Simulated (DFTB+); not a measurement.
# C3H6P2 (SMILES C=C/C=P\P): DFTB2

What is the vertical singlet–triplet gap of C3H6P2 at DFTB2? 

The calculation is run with DFTB+ 25.1.

7 further runs of the same task are left out: 7 set aside as unsound or not needed.

## (1) The molecule

The species is C3H6P2 (11 atoms), meant as a singlet with charge 0. SMILES: `C=C/C=P\P`. The coordinates come from a GFN2-xTB relaxation. This is one conformer, not always the lowest.

Bond lengths: C1–C2 1.336 Å, C2–C3 1.428 Å, C3–P4 1.693 Å, P4–P5 2.196 Å, C1–H6 1.078 Å, C1–H7 1.076 Å, C2–H8 1.084 Å, C3–H9 1.084 Å, P5–H10 1.393 Å, P5–H11 1.393 Å. Some angles: C1–C2–C3 123.0°, C2–C3–P4 131.1°, C3–P4–P5 107.2°, C1–C2–H8 119.2°, C3–C2–H8 117.8°, C2–C1–H6 121.5°, C2–C1–H7 121.9°, C2–C3–H9 115.1°, P4–C3–H9 113.8°, P4–P5–H10 96.3°.

## (2) Energy and gradient at DFTB2

File geo.gen:

```
11 C
C P H
   1  1     -1.649600     -0.350900     -1.097490
   2  1     -0.576620     -0.159900     -0.325020
   3  1      0.480080      0.736100     -0.669830
   4  2      1.912590      1.131750      0.141680
   5  2      1.948650     -0.033560      2.002320
   6  3     -1.770370      0.170020     -2.033010
   7  3     -2.435220     -1.032100     -0.819970
   8  3     -0.492490     -0.704590      0.608160
   9  3      0.352380      1.256480     -1.612620
  10  3      1.594980     -1.251610      1.426340
  11  3      0.635600      0.238310      2.379430
```

File dftb_in.hsd:

```
Geometry = GenFormat {
  <<< "geo.gen"
}
Hamiltonian = DFTB {
  SCC = Yes
  SlaterKosterFiles = Type2FileNames {
    Prefix = "slakos/"
    Separator = ""
    Suffix = ".spl"
    LowerCaseTypeName = Yes
  }
  MaxAngularMomentum {
    C = "p"
    P = "d"
    H = "s"
  }
  Charge = 0
  SCCTolerance = 1e-08
  MaxSCCIterations = 300
  Filling = Fermi {
    Temperature [Kelvin] = 300
  }
  SpinPolarisation = Colinear {
    UnpairedElectrons = 0
  }
  SpinConstants {
    ShellResolvedSpin = No
    C = -0.023
    P = -0.015
    H = -0.072
  }
}
Analysis {
  PrintForces = Yes
}
Options {
  WriteResultsTag = Yes
}
InputVersion = 25.1
```

Launch:

```
dftb+ > output.log
```

What it wrote:

```text
|  DFTB+ development version (commit: a23bfb2)

Reading input file 'dftb_in.hsd'
Parser version: 14

--------------------------------------------------------------------------------
Reading SK-files:
./slakos/cc.spl
./slakos/cp.spl
./slakos/ch.spl
./slakos/pp.spl
./slakos/ph.spl
./slakos/hh.spl
Done.

Processed input in HSD format written to 'dftb_pin.hsd'

Starting initialization...
--------------------------------------------------------------------------------
OpenMP threads:              1
Chosen random seed:          1651008061
Current stacksize:           unlimited
Mode:                        Static calculation
Self consistent charges:     Yes
SCC-tolerance:                 0.100000E-07
Max. scc iterations:                    300
Shell resolved Hubbard:      No
Spin polarisation:           Yes
Nr. of up electrons:            14.000000
Nr. of down electrons:          14.000000
Periodic boundaries:         No
Electronic solver:           Relatively robust
Mixer:                       Broyden mixer
Mixing parameter:                  0.200000
Nr. of chrg. vec. in memory:            300
Max. SCC-cycles:                        300
Electronic temperature:              0.950045E-03 H      0.258520E-01 eV
Initial charges:             Set automatically (system chrg:   0.000E+00)
Included shells:             C:  s, p
                             P:  s, p, d
                             H:  s
Spin coupling constants:     C   1(s)-1(s):  -0.230000E-01
                             C   1(s)-2(p):  -0.230000E-01
                             C   2(p)-1(s):  -0.230000E-01
                             C   2(p)-2(p):  -0.230000E-01
                             P   1(s)-1(s):  -0.150000E-01
                             P   1(s)-2(p):  -0.150000E-01
                             P   1(s)-3(d):  -0.150000E-01
                             P   2(p)-1(s):  -0.150000E-01
                             P   2(p)-2(p):  -0.150000E-01
                             P   2(p)-3(d):  -0.150000E-01
                             P   3(d)-1(s):  -0.150000E-01
                             P   3(d)-2(p):  -0.150000E-01
                             P   3(d)-3(d):  -0.150000E-01
                             H   1(s)-1(s):  -0.720000E-01
Extra options:
                             Mulliken analysis
                             Force calculation
Force type                   original

--------------------------------------------------------------------------------

***  Geometry step: 0

 iSCC Total electronic   Diff electronic      SCC error
    1   -0.11172047E+02    0.00000000E+00    0.46738633E+00
    2   -0.11172904E+02   -0.11172047E+02    0.34703310E-01
    3   -0.11173879E+02   -0.85671771E-03    0.26281871E-01
    4   -0.11174250E+02   -0.97562968E-03    0.11935002E-01
    5   -0.11174287E+02   -0.37095910E-03    0.29261778E-02
    6   -0.11174289E+02   -0.36464043E-04    0.71350272E-03
    7   -0.11174289E+02   -0.26783630E-05    0.20882908E-03
    8   -0.11174289E+02   -0.92747648E-07    0.33232838E-04
    9   -0.11174289E+02   -0.30947314E-07    0.80273243E-05
   10   -0.11174289E+02   -0.72512307E-09    0.31012652E-05
   11   -0.11174289E+02   -0.16092017E-10    0.75818266E-06
   12   -0.11174289E+02   -0.16218138E-11    0.17900433E-06
   13   -0.11174289E+02   -0.44941828E-12    0.12150008E-07
   14   -0.11174289E+02   -0.53290705E-14    0.86233575E-08

Total Energy:                      -10.9512302994 H         -297.9981 eV
Extrapolated to 0K:                -10.9512302994 H         -297.9981 eV
Total Mermin free energy:          -10.9512302994 H         -297.9981 eV
Force related energy:              -10.9512302994 H         -297.9981 eV

--------------------------------------------------------------------------------
--------------------------------------------------------------------------------
SCC                                    +       0.01 ( 85.9%)       0.03 ( 92.6%)
--------------------------------------------------------------------------------
Missing                                +       0.00 ( 14.1%)       0.00 (  7.4%)
Total                                  =       0.02 (100.0%)       0.03 (100.0%)
--------------------------------------------------------------------------------
```

detailed.out:

```text
Fermi distribution function

Calculation with static geometry

********************************************************************************
 iSCC Total electronic   Diff electronic      SCC error
   14   -0.11174289E+02   -0.53290705E-14    0.86233575E-08
********************************************************************************

 Total charge:    -0.00000000

 Atomic gross charges (e)
 Atom           Charge
    1      -0.17495574
    2      -0.02559590
    3      -0.08945418
    4      -0.01588267
    5      -0.08899415
    6       0.08644212
    7       0.08526121
    8       0.07489937
    9       0.07930579
   10       0.03450976
   11       0.03446437

Nr. of electrons (up):     14.00000000
Atom populations (up)
 Atom       Population
    1       2.08747787
    2       2.01279795
    3       2.04472709
    4       2.50794133
    5       2.54449708
    6       0.45677894
    7       0.45736939
    8       0.46255032
    9       0.46034710
   10       0.48274512
   11       0.48276781

l-shell populations (up)
 Atom Sh.   l       Population
    1   1   0       0.63128158
    1   2   1       1.45619629
    2   1   0       0.60117564
    2   2   1       1.41162231
    3   1   0       0.63711565
    3   2   1       1.40761144
    4   1   0       0.86032810
    4   2   1       1.56144208
    4   3   2       0.08617116
    5   1   0       0.83530199
    5   2   1       1.68520506
    5   3   2       0.02399002
    6   1   0       0.45677894
    7   1   0       0.45736939
    8   1   0       0.46255032
    9   1   0       0.46034710
   10   1   0       0.48274512
   11   1   0       0.48276781

Orbital populations (up)
 Atom Sh.   l   m       Population  Label
    1   1   0   0       0.63128158  s
    1   2   1  -1       0.49095088  p_y
    1   2   1   0       0.48351907  p_z
    1   2   1   1       0.48172634  p_x
    2   1   0   0       0.60117564  s
    2   2   1  -1       0.47350478  p_y
    2   2   1   0       0.47591799  p_z
    2   2   1   1       0.46219954  p_x
    3   1   0   0       0.63711565  s
    3   2   1  -1       0.46594238  p_y
    3   2   1   0       0.47831716  p_z
    3   2   1   1       0.46335190  p_x
    4   1   0   0       0.86032810  s
    4   2   1  -1       0.55074947  p_y
    4   2   1   0       0.46562546  p_z
    4   2   1   1       0.54506715  p_x
    4   3   2  -2       0.01513286  d_xy
    4   3   2  -1       0.01071446  d_yz
    4   3   2   0       0.02732489  d_z2
    4   3   2   1       0.02306521  d_xz
    4   3   2   2       0.00993374  d_x2-y2
    5   1   0   0       0.83530199  s
    5   2   1  -1       0.49356100  p_y
    5   2   1   0       0.57258770  p_z
    5   2   1   1       0.61905636  p_x
    5   3   2  -2       0.00107993  d_xy
    5   3   2  -1       0.00151262  d_yz
    5   3   2   0       0.00732828  d_z2
    5   3   2   1       0.01299516  d_xz
    5   3   2   2       0.00107401  d_x2-y2
    6   1   0   0       0.45677894  s
    7   1   0   0       0.45736939  s
    8   1   0   0       0.46255032  s
    9   1   0   0       0.46034710  s
   10   1   0   0       0.48274512  s
   11   1   0   0       0.48276781  s

Nr. of electrons (down):     14.00000000
Atom populations (down)
 Atom       Population
    1       2.08747787
    2       2.01279795
    3       2.04472709
    4       2.50794133
    5       2.54449708
    6       0.45677894
    7       0.45736939
    8       0.46255032
    9       0.46034710
   10       0.48274512
   11       0.48276781

l-shell populations (down)
 Atom Sh.   l       Population
    1   1   0       0.63128158
    1   2   1       1.45619629
    2   1   0       0.60117564
    2   2   1       1.41162231
    3   1   0       0.63711565
    3   2   1       1.40761144
    4   1   0       0.86032810
    4   2   1       1.56144208
    4   3   2       0.08617116
    5   1   0       0.83530199
    5   2   1       1.68520506
    5   3   2       0.02399002
    6   1   0       0.45677894
    7   1   0       0.45736939
    8   1   0       0.46255032
    9   1   0       0.46034710
   10   1   0       0.48274512
   11   1   0       0.48276781

Orbital populations (down)
 Atom Sh.   l   m       Population  Label
    1   1   0   0       0.63128158  s
    1   2   1  -1       0.49095088  p_y
    1   2   1   0       0.48351907  p_z
    1   2   1   1       0.48172634  p_x
    2   1   0   0       0.60117564  s
    2   2   1  -1       0.47350478  p_y
    2   2   1   0       0.47591799  p_z
    2   2   1   1       0.46219954  p_x
    3   1   0   0       0.63711565  s
    3   2   1  -1       0.46594238  p_y
    3   2   1   0       0.47831716  p_z
    3   2   1   1       0.46335190  p_x
    4   1   0   0       0.86032810  s
    4   2   1  -1       0.55074947  p_y
    4   2   1   0       0.46562546  p_z
    4   2   1   1       0.54506715  p_x
    4   3   2  -2       0.01513286  d_xy
    4   3   2  -1       0.01071446  d_yz
    4   3   2   0       0.02732489  d_z2
    4   3   2   1       0.02306521  d_xz
    4   3   2   2       0.00993374  d_x2-y2
    5   1   0   0       0.83530199  s
    5   2   1  -1       0.49356100  p_y
    5   2   1   0       0.57258770  p_z
    5   2   1   1       0.61905636  p_x
    5   3   2  -2       0.00107993  d_xy
    5   3   2  -1       0.00151262  d_yz
    5   3   2   0       0.00732828  d_z2
    5   3   2   1       0.01299516  d_xz
    5   3   2   2       0.00107401  d_x2-y2
    6   1   0   0       0.45677894  s
    7   1   0   0       0.45736939  s
    8   1   0   0       0.46255032  s
    9   1   0   0       0.46034710  s
   10   1   0   0       0.48274512  s
   11   1   0   0       0.48276781  s

Spin  up
Fermi level:                        -0.1851114416 H           -5.0371 eV
Band energy:                        -5.4662119760 H         -148.7432 eV
TS:                                  0.0000000000 H            0.0000 eV
Band free energy (E-TS):            -5.4662119760 H         -148.7432 eV
Extrapolated E(0K):                 -5.4662119760 H         -148.7432 eV
Input / Output electrons (up):     14.0000000000     14.0000000000

Spin  down
Fermi level:                        -0.1851114416 H           -5.0371 eV
Band energy:                        -5.4662119760 H         -148.7432 eV
TS:                                  0.0000000000 H            0.0000 eV
Band free energy (E-TS):            -5.4662119760 H         -148.7432 eV
Extrapolated E(0K):                 -5.4662119760 H         -148.7432 eV
Input / Output electrons (down):     14.0000000000     14.0000000000

Energy H0:                         -11.1772890850 H         -304.1495 eV
Energy SCC:                          0.0029996946 H            0.0816 eV
Energy SPIN:                         0.0000000000 H            0.0000 eV
Total Electronic energy:           -11.1742893904 H         -304.0679 eV
Repulsive energy:                    0.2230590911 H            6.0697 eV
Total energy:                      -10.9512302994 H         -297.9981 eV
Extrapolated to 0:                 -10.9512302994 H         -297.9981 eV
Total Mermin free energy:          -10.9512302994 H         -297.9981 eV
Force related energy:              -10.9512302994 H         -297.9981 eV

Non-constrained calculation

SCC converged

Total Forces
    1     -0.005661228050     -0.000152936517     -0.005567910653
    2      0.003719551411     -0.001754218183      0.006436589675
    3      0.009622763448      0.008791795618     -0.004233275808
    4      0.004600704897      0.002822413475      0.000231399814
    5      0.012918401308      0.004699349508      0.005574615863
    6     -0.000947602087      0.005619483983     -0.009642628063
    7     -0.007758253225     -0.007331383002      0.003746324612
    8      0.000577241833     -0.006212230131      0.010345497462
    9     -0.004920893355      0.004105419860     -0.011267832796
   10      0.000627494522     -0.015684426055     -0.004449749659
   11     -0.012778180701      0.005096731443      0.008826969555

Maximal derivative component:        0.156844E-01 au

Dipole moment:   -0.44603652   -0.14505349   -0.22101291 au
Dipole moment:   -1.13371184   -0.36868922   -0.56175882 Debye
```

It took 0.08 s on 1 thread of Intel Xeon Platinum 8488C (Sapphire Rapids), shared host.

(Continued in part 2 of 2.)
